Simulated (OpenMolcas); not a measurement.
# H3NO (hydroxylamine): B97-2/def2-TZVP, part 2 of 2

OpenMolcas 26.06. Earlier steps stand in the parts before.

**3. The doublet anion, same level**

Input file mol.xyz:

```xyz
5

N     -0.165120    -0.361290    -0.321170
O      0.364460     0.666040     0.508060
H     -0.162690    -1.190020     0.266770
H     -1.141650    -0.109840    -0.446210
H      1.105010     0.995100    -0.007440
```

Input file job.input:

```
* H3NO Kohn-Sham DFT
>>> EXPORT MOLCAS_PRINT=2

&gateway
 baslib=$CurrDir
 coord=mol.xyz
 basis=def2-TZVP
 group=NoSym

&seward
 gridinput
 Grid=SG1Grid
 End of Grid

&scf
 uhf
 charge=-1
 spin=2
 ksdft=HYB_GGA_XC_B97_2
 prorbitals=1 1

&alaska
```

The basis set def2-TZVP is read from a file made from the Basis Set Exchange's data (not shown).

Run with:

```sh
$ export MOLCAS_MEM=1860
$ pymolcas job.input > job.log
```

Output:

```text
--- Start Module: gateway ---

                                              &GATEWAY

                       available to each process: 1.9 GB of memory, 1 thread

 Basis Set     1 Label: N.DEF2-TZVP
 Basis set is read from library:.
 basistype.tbl is not found

 Basis Set     2 Label: O.DEF2-TZVP
 Basis set is read from library:.
 basistype.tbl is not found

 Basis Set     3 Label: H.DEF2-TZVP
 Basis set is read from library:.
 basistype.tbl is not found

++    Symmetry information:
      ---------------------

                    Character Table for C1

                             E
                    a        1  x, y, xy, Rz, z, xz, Ry, yz, Rx, I
--

++    Basis set information:
      ----------------------

      Basis set label: N.DEF2-TZVP.........

      Electronic valence basis set:
      ------------------
      Associated Effective Charge   7.000000 au
      Associated Actual Charge      7.000000 au
      Nuclear Model: Point charge

      Shell  nPrim  nBasis  Cartesian Spherical Contaminant
         s      11       5        X
         p       6       3        X
         d       2       2                 X
         f       1       1                 X

      Basis set label: O.DEF2-TZVP.........

      Electronic valence basis set:
      ------------------
      Associated Effective Charge   8.000000 au
      Associated Actual Charge      8.000000 au
      Nuclear Model: Point charge

      Shell  nPrim  nBasis  Cartesian Spherical Contaminant
         s      11       5        X
         p       6       3        X
         d       2       2                 X
         f       1       1                 X

      Basis set label: H.DEF2-TZVP.........

      Electronic valence basis set:
      ------------------
      Associated Effective Charge   1.000000 au
      Associated Actual Charge      1.000000 au
      Nuclear Model: Point charge

      Shell  nPrim  nBasis  Cartesian Spherical Contaminant
         s       5       3        X
         p       1       1        X
--

++    Molecular structure info:
      -------------------------

                    ************************************************
                    **** Cartesian Coordinates / bohr, angstrom ****
                    ************************************************

     Center  Label                x              y              z                     x              y              z
        1      N1              -0.312032      -0.682739      -0.606923             -0.165120      -0.361290      -0.321170
        2      O2               0.688730       1.258633       0.960094              0.364460       0.666040       0.508060
        3      H3              -0.307440      -2.248812       0.504122             -0.162690      -1.190020       0.266770
        4      H4              -2.157406      -0.207568      -0.843215             -1.141650      -0.109840      -0.446210
        5      H5               2.088166       1.880466      -0.014060              1.105010       0.995100      -0.007440

                    ***************************************
                    *    InterNuclear Distances / bohr    *
                    ***************************************

               1 N1            2 O2            3 H3            4 H4            5 H5
    1 N1       0.000000
    2 O2       2.688121        0.000000
    3 H3       1.920163        3.674566        0.000000
    4 H4       1.920163        3.674528        3.066655        0.000000
    5 H5       3.561244        1.814959        4.801914        4.803360        0.000000

                    *******************************************
                    *    InterNuclear Distances / angstrom    *
                    *******************************************

               1 N1            2 O2            3 H3            4 H4            5 H5
    1 N1       0.000000
    2 O2       1.422492        0.000000
    3 H3       1.016107        1.944497        0.000000
    4 H4       1.016107        1.944476        1.622804        0.000000
    5 H5       1.884529        0.960435        2.541064        2.541829        0.000000

                    **************************************
                    *    Valence Bond Angles / degree    *
                    **************************************
                          Atom centers                 Phi
                      2 O2       1 N1       3 H3       104.53
                      2 O2       1 N1       4 H4       104.53
                      3 H3       1 N1       4 H4       105.98
                      1 N1       2 O2       5 H5       102.80

           ***************************************************************
           *              Valence Dihedral Angles / degree               *
           ***************************************************************
                    Atom centers                       Phi1     Phi2     Theta
           3 H3       1 N1       2 O2       5 H5        104.53   102.80   124.35
           4 H4       1 N1       2 O2       5 H5        104.53   102.80  -124.50
--

            Nuclear Potential Energy             39.59366638 au

--- Stop Module: gateway /rc=_RC_ALL_IS_WELL_ ---

--- Start Module: seward ---

                                              &SEWARD

                       available to each process: 1.9 GB of memory, 1 thread

[... 43 lines left out ...]
      Nuclear repulsion energy =   39.59366638
[... 62 lines left out ...]
++ Convergence information
                               UHF [...]      iterations: Energy and convergence statistics
[... 24 lines left out ...]
       Convergence after  19 Iterations
[... 3 lines left out ...]
 *                                             SCF/KS-DFT Program, Final results                                             *
 *                                                       Final Results                                                       *
[... 58 lines left out ...]
      Mulliken charges per centre and basis function type
      ---------------------------------------------------

                            N1                      O2                      H3                      H4                      H5
                     alpha        beta       alpha        beta       alpha        beta       alpha        beta       alpha        beta
      1s           1.1596      1.7885      1.8641      1.9050      1.0109      0.3706      1.0106      0.3706      0.6798      0.3265
      2px          0.6319      0.6370      0.7647      0.7538      0.0040      0.0038      0.0183      0.0096      0.0119      0.0092
      2pz          0.7124      0.7264      0.7769      0.7812      0.0104      0.0061      0.0049      0.0046      0.0097      0.0072
[... 16 lines of this table left out ...]
      Charge            0.3014                 -0.3913                 -0.4262                 -0.4259                 -0.0580

      Total electronic charge=   19.000000

      Total            charge=   -1.000000
--

++    Molecular orbitals:
      -------------------

      Title: Natural orbitals

      Molecular orbitals for symmetry species 1: a

          Orbital            1         2         3         4         5         6         7         8         9        10
          Energy          -18.9367  -14.1157   -0.7860   -0.2436   -0.2191   -0.4582   -0.1565   -0.1286   -0.3314    0.2041
          Occ. No.          2.0000    2.0000    2.0000    2.0000    2.0000    2.0000    2.0000    1.9999    1.9999    1.0000

          Orbital           11        12        13        14        15        16        17        18        19        20
          Energy            0.8480    0.4791    0.6468    0.6838    0.8041    0.8112    2.0391   12.8072    4.7665    0.7139
          Occ. No.          0.0001    0.0001    0.0000    0.0000    0.0000    0.0000    0.0000    0.0000    0.0000    0.0000

          Orbital           21        22        23        24        25        26        27        28        29        30
          Energy            0.6115    0.8619    1.5373    0.7669    0.9873    1.5385    3.9914    2.2681    2.5804    2.6152
          Occ. No.          0.0000    0.0000    0.0000    0.0000    0.0000    0.0000    0.0000    0.0000    0.0000    0.0000

          Orbital           31        32        33        34        35        36        37        38        39        40
          Energy            1.8729    2.9779    3.5479    2.6697    1.3171    2.6721    1.8119    1.7347    3.6417    3.1073
          Occ. No.          0.0000    0.0000    0.0000    0.0000    0.0000    0.0000    0.0000    0.0000    0.0000    0.0000

          Orbital           41        42        43        44        45        46        47        48        49        50
          Energy            3.7987    2.1961    2.1971    5.9745    2.3479    2.3462    4.1862    4.5883    3.8993    4.9301
          Occ. No.          0.0000    0.0000    0.0000    0.0000    0.0000    0.0000    0.0000    0.0000    0.0000    0.0000

          Orbital           51        52        53        54        55        56        57        58        59        60
          Energy            4.1922    2.9115    2.5200    3.6562    3.4221    2.6042    5.3555    4.6863    5.4156    3.0131
          Occ. No.          0.0000    0.0000    0.0000    0.0000    0.0000    0.0000    0.0000    0.0000    0.0000    0.0000

          Orbital           61        62        63        64        65        66        67        68        69        70
          Energy            4.2201    6.9724    5.5312    6.3507   15.1977    6.3584    6.6982    3.0201    4.0238    6.0449
          Occ. No.          0.0000    0.0000    0.0000    0.0000    0.0000    0.0000    0.0000    0.0000    0.0000    0.0000

          Orbital           71        72        73        74        75        76
          Energy            2.5031    3.4910    5.4708    5.1486    5.3995    6.6416
          Occ. No.          0.0000    0.0000    0.0000    0.0000    0.0000    0.0000

--

++    Molecular properties:
      ---------------------

      Charge (e):
                      =   -1.0000
      Dipole Moment (debye):
      Origin of the operator (angstrom)=    0.1004    0.1601    0.1042
                   X=  1.4967E+00               Y=  1.6432E+00               Z=  4.3168E-01           Total=  2.2642E+00
      Center of Charge (angstrom)
                     X=   -0.21118160               Y=   -0.18200195               Z=    0.01432181
      Quadrupole Moment (debye*angstrom):
      Origin of the operator (angstrom)=    0.1004    0.1601    0.1042
                  XX= -2.2006E+01              XY= -6.2547E-01              XZ= -7.2043E-01              YY= -2.2537E+01
                  YZ= -1.9110E-01              ZZ= -2.1141E+01
      In traceless form (debye*angstrom)
                  XX= -1.6701E-01              XY= -9.3820E-01              XZ= -1.0806E+00              YY= -9.6314E-01
                  YZ= -2.8665E-01              ZZ=  1.1301E+00
--

--- Stop Module: scf /rc=_RC_ALL_IS_WELL_ ---
--- Module scf spent 7 seconds ---

--- Start Module: alaska ---

                                              &ALASKA

                       available to each process: 1.9 GB of memory, 1 thread

                     Threshold for contributions to the gradient: 1.000E-07

                    ********************************************
                    * Symmetry Adapted Cartesian Displacements *
                    ********************************************

           Irreducible representation : a
           Basis function(s) of irrep: x, y, xy, Rz, z, xz, Ry, yz, Rx, I

 Basis Label        Type   Center Phase
   1   N1           x         1     1
   2   N1           y         1     1
   3   N1           z         1     1
   4   O2           x         2     1
   5   O2           y         2     1
   6   O2           z         2     1
   7   H3           x         3     1
   8   H3           y         3     1
   9   H3           z         3     1
  10   H4           x         4     1
  11   H4           y         4     1
  12   H4           z         4     1
  13   H5           x         5     1
  14   H5           y         5     1
  15   H5           z         5     1

                     No automatic utilization of translational and rotational invariance of the energy is employed.

 DFT contribution computed for a moving grid.

 Conventional ERI gradients!

 **************************************************
 *              Molecular gradients               *
 **************************************************

  Irreducible representation: a
 ------------------------------------------------------------------------------------------
                              X                       Y                       Z
 ------------------------------------------------------------------------------------------
  N1               -1.66109961451398E-02   -5.25580423308192E-04    2.20475536761118E-02
  O2                5.99362156227046E-03   -7.52995310170590E-03   -1.96202895310433E-02
  H3                2.32377986689564E-03    1.23930352911144E-02   -1.08732231313982E-02
  H4                1.63119035885209E-02   -3.08195027154357E-03   -6.54568074024087E-04
  H5               -8.01830887255850E-03   -1.25555149458156E-03    9.10052706041786E-03
 ------------------------------------------------------------------------------------------

--- Stop Module: alaska /rc=_RC_ALL_IS_WELL_ ---
--- Module alaska spent 1 second ---

.##################.
.# Happy landing! #.
.##################.

    Timing: Wall=10.50 User=8.89 System=1.60
```

Wall time 11 s (1 thread of Arm Neoverse V1, shared host); peak memory 0.45 GiB.

**4. Outcome**

What follows sums up all 2 parts.

At B97-2/def2-TZVP:

```
                                         quantity          value
                       singlet H3NO: total energy  -131.72825 Eh
                      singlet H3NO: dipole moment         0.57 D
                        singlet H3NO: HOMO energy       -7.17 eV
                        singlet H3NO: LUMO energy        1.24 eV
                      singlet H3NO: HOMO–LUMO gap        8.40 eV
           singlet H3NO: largest force on an atom     0.162 eV/Å
                      doublet anion: total energy  -131.61526 Eh
doublet anion: HOMO energy (highest over α and β)        4.73 eV
 doublet anion: LUMO energy (lowest over α and β)        6.07 eV
                              doublet anion: ⟨S²⟩          0.751
          doublet anion: largest force on an atom     1.420 eV/Å
vertical electron affinity (to the doublet anion)      -3.075 eV
```

The anion lies 3.07 eV (297 kJ/mol) above the neutral: the electron isn't bound at this level, and such a value depends on the basis. Without diffuse functions anions come out too high. The HOMO (doublet anion) lies at positive energy, 4.73 eV; only total energies tell whether the electron is bound.
